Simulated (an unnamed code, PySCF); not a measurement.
A series of substituents X on one scaffold: ethynyl-X. Gas-phase values, no solvent. One relaxed conformer stands for each flexible species; it need not be the lowest. Strings in code marks are SMILES.

Quantity: vertical ionisation energy (energy after one electron is removed minus that of the parent at the parent's geometry), in eV.

Level 1: frozen-core CCSD(T)/cc-pVTZ // B3LYP-D3(BJ)/def2-TZVP (unnamed code)
Level 2: PBE-D3(BJ)/def2-TZVP // B3LYP-D3(BJ)/def2-TZVP (PySCF)
Level 3: PBE/6-31G* // B3LYP-D3(BJ)/def2-TZVP (PySCF)
Level 4: minus the HOMO energy of PBE-D3(BJ)/def2-TZVP // B3LYP-D3(BJ)/def2-TZVP (PySCF)

| species | level 1 | level 2 | level 3 | level 4 |
|---|---|---|---|---|
| `C#CN` | 9.12 | 8.93 | ___ | ___ |
| `C#CCF` | 11.01 | 10.50 | 10.21 | 6.95 |
| `BC#C` | 10.78 | ___ | ___ | 6.88 |
| `C#C[SiH3]` | 10.93 | ___ | 10.27 | 7.11 |
| `C#COC` | 9.59 | 9.33 | 9.09 | ___ |
| `C#CC` | 10.51 | 10.24 | 10.04 | 6.49 |
| `C#C` | ___ | 11.42 | 11.21 | 7.17 |
| `C#CO[SiH3]` | 9.85 | ___ | 9.28 | 6.04 |

**Question.** Some entries are withheld; supply them.

**Answer.** 
- `C#CN`, level 3: 8.64
- `C#CN`, level 4: 5.27
- `BC#C`, level 2: 10.36
- `BC#C`, level 3: 10.20
- `C#C[SiH3]`, level 2: 10.43
- `C#COC`, level 4: 5.75
- `C#C`, level 1: 11.44
- `C#CO[SiH3]`, level 2: 9.51
